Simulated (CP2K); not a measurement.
# C3H3FS (SMILES C=C1SC1F) at GFN0-xTB

What is the energy difference between two shapes of C3H3FS at GFN0-xTB? 

The calculation is run with CP2K 2026.2.

3 further runs of the same task are left out: 1 that didn't finish, 2 set aside as unsound or not needed.

**1. The structure to begin with**

C3H3FS: 8 atoms, total charge 0, spin state singlet. As SMILES, `C=C1SC1F`. The shape is that of a PBE0-D4/def2-TZVP optimisation.

Bond lengths: C1–C2 1.318 Å, C2–S3 1.735 Å, C2–C4 1.442 Å, S3–C4 1.820 Å, C4–F5 1.351 Å, C1–H6 1.083 Å, C1–H7 1.082 Å, C4–H8 1.086 Å. Some angles: C1–C2–S3 145.0°, C1–C2–C4 145.8°, S3–C2–C4 69.2°, C2–S3–C4 47.8°, C2–C4–S3 63.0°, C2–C4–F5 119.1°, S3–C4–F5 118.0°, C2–C1–H6 119.8°, C2–C1–H7 121.7°, C2–C4–H8 121.9°.

**2. Energy and gradient at GFN0-xTB**

molecule.xyz

```xyz
8

C     -0.031500     1.391600     0.301800
C      0.314700     0.155900    -0.000300
S      1.613000    -0.867900    -0.524600
C     -0.139400    -1.203000    -0.166100
F     -0.953200    -1.501200    -1.202400
H     -1.053900     1.611100     0.585100
H      0.679900     2.206300     0.267300
H     -0.337300    -1.850000     0.683400
```

job.inp

```
&GLOBAL
  PROJECT_NAME job
  RUN_TYPE ENERGY_FORCE
  PRINT_LEVEL MEDIUM
&END GLOBAL

&FORCE_EVAL
  METHOD QUICKSTEP
  &DFT
    CHARGE 0
    MULTIPLICITY 1
    &QS
      METHOD XTB
      EPS_DEFAULT 1.0E-10
      &XTB
        GFN_TYPE 0
        CHECK_ATOMIC_CHARGES F
      &END XTB
    &END QS
    ! cluster boundary conditions
    &POISSON
      PERIODIC NONE
      POISSON_SOLVER ANALYTIC
    &END POISSON
    &SCF
      SCF_GUESS ATOMIC
      EPS_SCF 1.0E-06
      MAX_SCF 150
      ADDED_MOS 8
      &DIAGONALIZATION
        ALGORITHM STANDARD
      &END DIAGONALIZATION
      &MIXING
        METHOD DIRECT_P_MIXING
        ALPHA 0.4
      &END MIXING
      &SMEAR ON
        METHOD FERMI_DIRAC
        ELECTRONIC_TEMPERATURE [K] 300
      &END SMEAR
    &END SCF
    &PRINT
      &MOMENTS
        PERIODIC F
        REFERENCE COM
        MAX_MOMENT 1
      &END MOMENTS
      &MO ON
        ENERGIES T
        OCCUPATION_NUMBERS T
        NDIGITS 6
        &EACH
          QS_SCF 0
        &END EACH
        ADD_LAST NUMERIC
      &END MO
      &HIRSHFELD OFF
      &END HIRSHFELD
    &END PRINT
  &END DFT
  &SUBSYS
    &CELL
      ABC [angstrom] 10.7 12.1 9.9
      PERIODIC NONE
    &END CELL
    &TOPOLOGY
      COORD_FILE_NAME molecule.xyz
      COORD_FILE_FORMAT XYZ
      &CENTER_COORDINATES
      &END CENTER_COORDINATES
    &END TOPOLOGY
  &END SUBSYS
  ! extra output
  &PRINT
    &FORCES ON
    &END FORCES
  &END PRINT
&END FORCE_EVAL
```

Launch:

```bash
$ OMP_NUM_THREADS=1 cp2k.psmp job.inp > job.out
```

What it wrote:

```text
CP2K| version string:                                       CP2K version 2026.2
[...]
 GLOBAL| Method name                                                        CP2K
[...]
 GLOBAL| Run type                                                   ENERGY_FORCE
[...]
                             - Atoms:                                          8
[...]
                             - Spherical basis functions:                     31
[...]
 Number of electrons:                                                         28
[...]
  Fermi energy:                                                -0.28760465602399
[...]
 TB_DIPOLE| Moment [Debye]         -0.48403929      -0.45712902       1.36611561
 TB_DIPOLE| Derivative [a.u.]       0.00000000       0.00000000       0.00000000
[...]
 ENERGY| Total FORCE_EVAL ( QS ) energy [hartree]            -15.039667895729492
 FORCES| Atomic forces [hartree/bohr]
 FORCES|   Atom     x               y               z               |f|
 FORCES|      1  1.21732762E-03 -6.51573255E-03 -2.03421507E-03   6.93359129E-03
 FORCES|      2 -2.73245333E-05 -2.11589216E-03 -2.22484125E-03   3.07045026E-03
 FORCES|      3 -9.07148299E-03  2.65028550E-03  2.01266353E-03   9.66264102E-03
 FORCES|      4  7.05299445E-03 -3.97329724E-04  2.62261787E-03   7.53529867E-03
 FORCES|      5  1.63564609E-03  1.81761007E-03  1.79452238E-03   3.03304386E-03
 FORCES|      6  6.69370300E-04  2.23846443E-03  3.72960700E-04   2.36598379E-03
 FORCES|      7 -7.16286815E-04  5.23654811E-04  6.58262247E-04   1.10480331E-03
 FORCES|      8 -7.60244111E-04  1.79893962E-03 -3.20197042E-03   3.75056921E-03
 FORCES| Sum     2.15973073E-16 -5.72458747E-17  7.76288755E-17
 FORCES| Total atomic force                                       2.36532663E-16
[...]
```

It took 0.26 s on 1 thread of Arm Neoverse V1, shared host.

**3. The distorted shape at the same level**

molecule.xyz

```xyz
8

C     -0.031804     1.306118     0.264480
C      0.326449     0.207515     0.073593
S      1.674283    -0.892943    -0.599894
C     -0.116883    -1.198049    -0.153201
F     -0.894443    -1.597446    -1.229746
H     -1.004975     1.653261     0.587015
H      0.704435     2.221562     0.323581
H     -0.372856    -1.842375     0.693262
```

qs.inp

```
&GLOBAL
    PROJECT qs
    RUN_TYPE ENERGY_FORCE
    PRINT_LEVEL MEDIUM
&END

&FORCE_EVAL
    METHOD QS
    &DFT
        CHARGE 0
        MULTIPLICITY 1
        # Quickstep
        &QS
            METHOD XTB
            EPS_DEFAULT 1.0E-10
            &XTB
                GFN_TYPE 0
                CHECK_ATOMIC_CHARGES F
            &END
        &END
        &POISSON
            PERIODIC NONE
            POISSON_SOLVER ANALYTIC
        &END
        # self-consistent field
        &SCF
            SCF_GUESS ATOMIC
            EPS_SCF 1.0E-06
            MAX_SCF 150
            ADDED_MOS 8
            &DIAGONALIZATION
                ALGORITHM STANDARD
            &END
            &MIXING
                METHOD DIRECT_P_MIXING
                ALPHA 0.4
            &END
            &SMEAR ON
                METHOD FERMI_DIRAC
                ELECTRONIC_TEMPERATURE [K] 300
            &END
        &END
        &PRINT
            &MOMENTS
                PERIODIC F
                REFERENCE COM
                MAX_MOMENT 1
            &END
            &MO ON
                ENERGIES T
                OCCUPATION_NUMBERS T
                NDIGITS 6
                &EACH
                    QS_SCF 0
                &END
                ADD_LAST NUMERIC
            &END
            &HIRSHFELD OFF
            &END
        &END
    &END
    # atoms, cell and kinds
    &SUBSYS
        # box in angstrom
        &CELL
            ABC [angstrom] 10.7 12.1 9.9
            PERIODIC NONE
        &END
        &TOPOLOGY
            COORD_FILE_NAME molecule.xyz
            COORD_FILE_FORMAT XYZ
            &CENTER_COORDINATES
            &END
        &END
    &END
    &PRINT
        &FORCES ON
        &END
    &END
&END
```

Launch:

```bash
$ OMP_NUM_THREADS=1 cp2k.psmp -i qs.inp -o qs.out
```

What it wrote:

```text
CP2K| version string:                                       CP2K version 2026.2
[...]
 GLOBAL| Method name                                                        CP2K
[...]
 GLOBAL| Run type                                                   ENERGY_FORCE
[...]
                             - Atoms:                                          8
[...]
                             - Spherical basis functions:                     31
[...]
 Number of electrons:                                                         28
[...]
  Fermi energy:                                                -0.29351861773967
[...]
 TB_DIPOLE| Moment [Debye]         -1.58202999       1.01870024       2.14210805
 TB_DIPOLE| Derivative [a.u.]       0.00000000       0.00000000       0.00000000
[...]
 ENERGY| Total FORCE_EVAL ( QS ) energy [hartree]            -14.996848079160419
 FORCES| Atomic forces [hartree/bohr]
 FORCES|   Atom     x               y               z               |f|
 FORCES|      1 -3.42323153E-02  2.52320956E-01  4.92343747E-02   2.59348684E-01
 FORCES|      2  6.41040398E-02 -2.61029607E-01 -6.67094857E-02   2.76940317E-01
 FORCES|      3 -3.47016152E-02  1.29702276E-02  2.10503601E-02   4.26092310E-02
 FORCES|      4  7.99462833E-03  5.90311965E-03 -1.52365294E-02   1.81910069E-02
 FORCES|      5  1.57434634E-02  1.77146256E-02  2.45311340E-02   3.41092529E-02
 FORCES|      6 -7.23578361E-03 -4.77243149E-03 -6.90908158E-04   8.69540228E-03
 FORCES|      7 -1.93966086E-02 -2.76518263E-02 -5.80047779E-03   3.42709420E-02
 FORCES|      8  7.72419120E-03  4.54493647E-03 -6.37846773E-03   1.10002013E-02
 FORCES| Sum    -2.91433544E-16 -1.45716772E-16 -4.94396191E-17
 FORCES| Total atomic force                                       3.29562079E-16
[...]
```

Run time: 0.26 s. Hardware: 1 thread of Arm Neoverse V1, shared host.

**4. Outcome**

At GFN0-xTB:

| quantity | value |
| --- | --- |
| first shape: total energy | -15.03967 Eh |
| first shape: dipole moment (from atomic charges alone) | 1.52 D |
| first shape: HOMO energy | -10.79 eV |
| first shape: LUMO energy | -6.93 eV |
| first shape: HOMO–LUMO gap | 3.86 eV |
| first shape: dispersion energy | -5.31 kJ/mol |
| first shape: largest force on an atom | 0.497 eV/Å |
| distorted shape: total energy | -14.99685 Eh |
| distorted shape: dipole moment (from atomic charges alone) | 2.85 D |
| distorted shape: HOMO energy | -10.95 eV |
| distorted shape: LUMO energy | -7.09 eV |
| distorted shape: HOMO–LUMO gap | 3.86 eV |
| distorted shape: dispersion energy | -5.31 kJ/mol |
| distorted shape: largest force on an atom | 14.241 eV/Å |
| energy change with the atoms displaced | 1.165 eV |

In words: With the atoms displaced the energy rises by 1.17 eV (27 kcal/mol). The first shape isn't relaxed at this level, so the change isn't measured from a minimum. The largest force (first shape) is 0.50 eV/Å: the shape isn't a stationary point for this species at this level. The dipole (first shape) comes from point charges on the atoms alone, without atomic dipoles, so it is partial. The dipole (distorted shape) comes from point charges on the atoms alone, without atomic dipoles, so it is partial.
